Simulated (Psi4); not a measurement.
# MP3/cc-pVDZ run of C4H6 (1-butyne)

Aim: the energy change on altering one bond length of C4H6 (1-butyne) at MP3/cc-pVDZ, from 2 runs. 

Program for the calculation: Psi4 1.11.

2 further runs of the same task are left out: 1 that didn't finish, 1 set aside as unsound or not needed.

## 1. The structure to begin with

C4H6 has 10 atoms, charge 0, and is taken as a singlet. As SMILES, `C#CCC`. The shape is that of a PBE0-D4/def2-TZVP optimisation.

Bond lengths: C1–C2 1.201 Å, C2–C3 1.453 Å, C3–C4 1.526 Å, C1–H5 1.064 Å, C3–H6 1.095 Å, C3–H7 1.095 Å, C4–H8 1.092 Å, C4–H9 1.091 Å, C4–H10 1.091 Å. Some angles: C1–C2–C3 178.8°, C2–C3–C4 112.8°, C2–C1–H5 179.7°, C2–C3–H6 108.8°, C2–C3–H7 108.8°, C4–C3–H6 110.0°, C4–C3–H7 110.0°, C3–C4–H8 110.4°, C3–C4–H9 110.8°, C3–C4–H10 110.8°.

## 2. A single-point energy at MP3/cc-pVDZ

input.dat reads:

```
memory 2200 MB

molecule system {
  C     -0.710750     1.680210    -1.381330
  C     -0.058400     0.889370    -0.756470
  C      0.705410    -0.079680     0.011620
  C     -0.176980    -0.989860     0.861700
  H     -1.283760     2.383410    -1.937480
  H      1.308110    -0.680710    -0.677310
  H      1.415170     0.455960     0.650710
  H      0.435830    -1.700320     1.420050
  H     -0.763300    -0.406590     1.573470
  H     -0.871330    -1.551790     0.235040
  symmetry c1
  no_reorient
  no_com
}

set {
  basis           cc-pVDZ
  puream          true
  e_convergence   1e-09
  d_convergence   1e-08
  scf_type        pk
  num_frozen_docc 4
  mp_type         conv
}

energy('mp3')
```

Run with:

```bash
$ psi4 -i input.dat -o output.dat -n 1
```

output.dat:

```text
[...]
  Running in c1 symmetry.
[...]
  Nuclear repulsion =  103.209979251937085
[...]
  Multiplicity = 1
[...]
  Nalpha       = 15
  Nbeta        = 15
[...]
    Number of basis functions: 86
[...]
   @RHF iter   1:  -154.81800741009633   -8.27024e-01   4.20019e-03 DIIS/ADIIS
[...]
   @RHF iter  12:  -154.91152112059865   -2.99849e-11   9.40197e-09 DIIS
[...]
    Orbital Energies [Eh]
    ---------------------
    Doubly Occupied:
       1A    -11.255495     2A    -11.233367     3A    -11.231265
       4A    -11.222895     5A     -1.081502     6A     -0.992941
       7A     -0.874339     8A     -0.712328     9A     -0.639539
      10A     -0.626524    11A     -0.551293    12A     -0.521931
      13A     -0.511475    14A     -0.380128    15A     -0.379182
[...]
  @RHF Final Energy:  -154.91152112059865
   => Energetics <=
    Nuclear Repulsion Energy =            103.2099792519370851
    One-Electron Energy =                -411.8145923310420358
    Two-Electron Energy =                 153.6930919585063293
    Total Energy =                       -154.9115211205986498
[...]
 Multipole Moments:
 ------------------------------------------------------------------------------------
     Multipole            Electronic (a.u.)      Nuclear  (a.u.)        Total (a.u.)
 ------------------------------------------------------------------------------------
 L = 1.  Multiply by 2.5417464519 to convert [e a0] to [Debye]
 Dipole X            :          2.3905122           -2.2744744            0.1160378
 Dipole Y            :        -14.3749946           14.1733239           -0.2016707
 Dipole Z            :         12.1107688          -11.9476045            0.1631643
 Magnitude           :                                                    0.2841803
[...]
	SCS-MP2 Total Energy (a.u.)        :  -155.44670996130282
	SOS-MP2 Total Energy (a.u.)        :  -155.44509093604862
[...]
	SOS-PI-MP2 Total Energy (a.u.)     :  -155.48613476800628
[...]
	MP2 Total Energy (a.u.)            :  -155.44994801181122
[...]
	SCS-MP3 Total Energy (a.u.)        :  -155.45521370714954
[...]
	MP3 Total Energy (a.u.)            :  -155.48396299519811
[...]
```

Wall time 8.4 s (1 thread of Intel Xeon 6975P-C (Granite Rapids), shared host); peak memory 0.56 GiB.

## 3. The distorted shape

c4h6.json reads:

```json
{
 "schema_name": "qcschema_input",
 "schema_version": 1,
 "molecule": {
  "schema_name": "qcschema_molecule",
  "schema_version": 2,
  "symbols": ["C", "C", "C", "C", "H", "H", "H", "H", "H", "H"],
  "geometry": [-2.26960643, 4.24925328, -3.45448361, -1.03684359, 2.75478227, -2.27366934, 0.40654812, 0.92354317, -0.8221896, -1.26092732, -0.79644775, 0.78422878, -3.3524384, 5.57810869, -4.50545479, 1.54548605, -0.21223892, -2.12407862, 1.74780013, 1.93575607, 0.38551547, 0.82359934, -3.21313912, 2.68350558, -2.36891154, 0.3057728, 2.12927915, -2.57305865, -1.85834155, -0.39998699],
  "molecular_charge": 0,
  "molecular_multiplicity": 1,
  "fix_symmetry": "c1",
  "fix_com": true,
  "fix_orientation": true
 },
 "driver": "energy",
 "model": {
  "method": "mp3",
  "basis": "cc-pVDZ"
 },
 "keywords": {
  "puream": true,
  "e_convergence": 1e-09,
  "d_convergence": 1e-08,
  "scf_type": "pk",
  "num_frozen_docc": 4,
  "mp_type": "conv"
 }
}
```

Run with:

```bash
$ psi4 --qcschema c4h6.json -n 1 --memory 2200MB
```

stdout:

```text
[...]
  Running in c1 symmetry.
[...]
  Nuclear repulsion =  101.001368576224081
[...]
  Multiplicity = 1
[...]
  Nalpha       = 15
  Nbeta        = 15
[...]
    Number of basis functions: 86
[...]
   @RHF iter   1:  -154.63908800140911   -9.99303e-01   4.43711e-03 ADIIS/DIIS
[...]
   @RHF iter  13:  -154.77013209263066   -6.19593e-12   5.58428e-09 DIIS
[...]
    Orbital Energies [Eh]
    ---------------------
    Doubly Occupied:
       1A    -11.310061     2A    -11.271848     3A    -11.247891
       4A    -11.238577     5A     -1.094142     6A     -1.000868
       7A     -0.867830     8A     -0.725231     9A     -0.645447
      10A     -0.639772    11A     -0.564135    12A     -0.533279
      13A     -0.404676    14A     -0.392396    15A     -0.371607
[...]
  @RHF Final Energy:  -154.77013209263066
   => Energetics <=
    Nuclear Repulsion Energy =            101.0013685762240812
    One-Electron Energy =                -406.9274766178222080
    Two-Electron Energy =                 151.1559759489674661
    Total Energy =                       -154.7701320926306607
[...]
 Multipole Moments:
 ------------------------------------------------------------------------------------
     Multipole            Electronic (a.u.)      Nuclear  (a.u.)        Total (a.u.)
 ------------------------------------------------------------------------------------
 L = 1.  Multiply by 2.5417464519 to convert [e a0] to [Debye]
 Dipole X            :         28.9349900          -29.1424984           -0.2075084
 Dipole Y            :        -45.0078626           45.3227038            0.3148412
 Dipole Z            :         36.1751899          -36.4279028           -0.2527129
 Magnitude           :                                                    0.4539257
[...]
	SCS-MP2 Total Energy (a.u.)        :  -155.31943541213499
	SOS-MP2 Total Energy (a.u.)        :  -155.31902220447770
[...]
	SOS-PI-MP2 Total Energy (a.u.)     :  -155.36124452077362
[...]
	MP2 Total Energy (a.u.)            :  -155.32026182744946
[...]
	SCS-MP3 Total Energy (a.u.)        :  -155.32840684034977
[...]
	MP3 Total Energy (a.u.)            :  -155.35614754030860
[...]
```

The result, in JSON:

```text
{
 "driver": "energy",
 "model": {
  "method": "mp3",
  "basis": "cc-pVDZ"
 },
 "success": true,
 "return_result": -155.3561475403086,
 "properties": {
  "calcinfo_nbasis": 86,
  "calcinfo_nmo": 86,
  "calcinfo_nalpha": 15,
  "calcinfo_nbeta": 15,
  "calcinfo_natom": 10,
  "nuclear_repulsion_energy": 101.00136857622408,
  "return_energy": -155.3561475403086,
  "scf_one_electron_energy": -406.9274766178222,
  "scf_two_electron_energy": 151.15597594896747,
  "scf_dipole_moment": [-0.2075083647754603, 0.31484119371311436, -0.2527129121541378],
  "scf_total_energy": -154.77013209263066,
  "scf_iterations": 13,
  "mp2_same_spin_correlation_energy": -0.12790657185954543,
  "mp2_opposite_spin_correlation_energy": -0.4222231629592594,
  "mp2_singles_energy": 0.0,
  "mp2_doubles_energy": -0.5501297348188048,
  "mp2_correlation_energy": -0.5501297348187961,
  "mp2_total_energy": -155.32026182744946
 }
}
```

Wall time 8.4 s (1 thread of Intel Xeon 6975P-C (Granite Rapids), shared host); peak memory 0.56 GiB.

## 4. Results

At MP3/cc-pVDZ, 4 core orbitals frozen:

| quantity | value |
| --- | --- |
| first shape: total energy | -155.48396 Eh |
| first shape: HOMO energy (Hartree–Fock orbitals) | -10.32 eV |
| first shape: LUMO energy (Hartree–Fock orbitals) | 4.78 eV |
| first shape: HOMO–LUMO gap (Hartree–Fock orbitals) | 15.10 eV |
| first shape: correlation energy (4 core orbitals frozen) | -572.4 mEh |
| distorted shape: total energy | -155.35615 Eh |
| distorted shape: HOMO energy (Hartree–Fock orbitals) | -10.11 eV |
| distorted shape: LUMO energy (Hartree–Fock orbitals) | 2.04 eV |
| distorted shape: HOMO–LUMO gap (Hartree–Fock orbitals) | 12.15 eV |
| distorted shape: correlation energy (4 core orbitals frozen) | -586.0 mEh |
| energy change with the C4–H8 bond stretched from 1.092 to 1.965 Å | 3.478 eV |

In words: With the C4–H8 bond stretched from 1.092 to 1.965 Å the energy rises by 3.48 eV (80 kcal/mol). The first shape isn't relaxed at this level, so the change isn't measured from a minimum. A restricted reference can't describe the breaking bond well at this length.
